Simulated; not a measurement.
The Al1–H2 bond of AlH is stretched (multiplicity 1).


Frozen-core correlation.

The values were computed with Gaussian orbitals.

Natural occupations of CASSCF(4,5)/cc-pV(T+d)Z:

```json
[
 {"R (Å)": "1.662", "occupations": "1.980 1.863 0.068 0.068 0.022"},
 {"R (Å)": "2.909", "occupations": "1.906 1.812 0.175 0.054 0.054"},
 {"R (Å)": "6.648", "occupations": "1.910 1.017 0.979 0.049 0.046"}
]
```

Question: Count the electrons that have left the 2 most occupied orbitals, and the effectively unpaired electrons Σ min(n, 2 − n).

Answer: 
- R = 1.662 Å: 0.16 electrons in the weakly occupied orbitals, 0.32 unpaired
- R = 2.909 Å: 0.28 electrons in the weakly occupied orbitals, 0.56 unpaired
- R = 6.648 Å: 1.07 electrons in the weakly occupied orbitals, 2.15 unpaired
Each bonding pair that breaks into one electron on either fragment adds two; pairs that stay whole add only the little that their own correlation moves into empty orbitals.
